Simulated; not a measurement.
Born–Oppenheimer molecular dynamics of C$_{2}$H$_{5}$FN$_{2}$S (11 atoms, charge 0, multiplicity 1). It goes on from the last frame of an earlier run, with new velocities.

All numbers below come from UKS PBE0-D4/STO-3G.

```yaml
ensemble: NVT, Nosé–Hoover chain
time_step: 1 fs
steps_asked: 85
set_temperature: 3000 K
thermostat: time constant 100 fs, chain length 3 (defaults)
seed: 697693
```

First frame:

```xyz
11
Properties=species:S:1:pos:R:3
N -1.379 -0.878 0.617
C -0.183 -0.114 1.002
S 1.573 -0.669 0.875
C 0.704 0.543 -0.062
N 0.287 0.251 -1.460
F 1.099 1.842 0.144
H -1.599 -1.564 1.383
H -1.106 -1.427 -0.213
H -0.294 0.510 1.895
H -0.295 1.052 -1.793
H 1.201 0.366 -2.004
```

(1) What does the run give?

(2) What happens to the structure?

(3) How do temperature and energy run in time?

Results:

(1) The run went to its last step.

```
steps done                                               : 85
time covered                                             : 85 fs
mean temperature over the second half                    : 1629 K
spread of the potential energy over the second half      : 32.1 meV per atom
mean potential energy of the second half above the start : 186.0 meV per atom
```

The conserved energy wandered by up to 12.9 meV per atom (net 10.4 meV per atom), which is poor conservation. The mean temperature of the second half is 46 % below the set value. A run of 0.085 ps of so small a system gives no equilibrium averages. Limits of this set-up: minimal basis.

(2) The same pairs are bonded in the first frame and the last. Pairs count as bonded within 1.25 times the sum of covalent radii (0.12 Å more for H–H). This is one draw of velocities; another would differ in detail.

(3) 
```json
{"time (fs)": "0", "T (K)": "3000", "potential energy less start (eV)": "0.000", "conserved less start (meV/atom)": "0.00"}
{"time (fs)": "7", "T (K)": "1250", "potential energy less start (eV)": "2.145", "conserved less start (meV/atom)": "9.76"}
{"time (fs)": "14", "T (K)": "1663", "potential energy less start (eV)": "1.622", "conserved less start (meV/atom)": "4.99"}
{"time (fs)": "21", "T (K)": "1092", "potential energy less start (eV)": "2.360", "conserved less start (meV/atom)": "10.26"}
{"time (fs)": "28", "T (K)": "1465", "potential energy less start (eV)": "1.878", "conserved less start (meV/atom)": "3.78"}
{"time (fs)": "35", "T (K)": "1142", "potential energy less start (eV)": "2.341", "conserved less start (meV/atom)": "8.79"}
{"time (fs)": "42", "T (K)": "2106", "potential energy less start (eV)": "1.209", "conserved less start (meV/atom)": "2.90"}
{"time (fs)": "49", "T (K)": "1698", "potential energy less start (eV)": "1.827", "conserved less start (meV/atom)": "9.47"}
{"time (fs)": "56", "T (K)": "1382", "potential energy less start (eV)": "2.222", "conserved less start (meV/atom)": "6.26"}
{"time (fs)": "63", "T (K)": "1435", "potential energy less start (eV)": "2.246", "conserved less start (meV/atom)": "7.85"}
{"time (fs)": "70", "T (K)": "1500", "potential energy less start (eV)": "2.276", "conserved less start (meV/atom)": "9.23"}
{"time (fs)": "77", "T (K)": "2129", "potential energy less start (eV)": "1.603", "conserved less start (meV/atom)": "4.70"}
{"time (fs)": "84", "T (K)": "1519", "potential energy less start (eV)": "2.439", "conserved less start (meV/atom)": "6.98"}
```

Time of the run: 9.3 min on 1 thread of Intel(R) Xeon(R) Platinum 8259CL CPU @ 2.50GHz (Skylake/Cascade Lake) (shared host), peak memory 0.17 GiB.
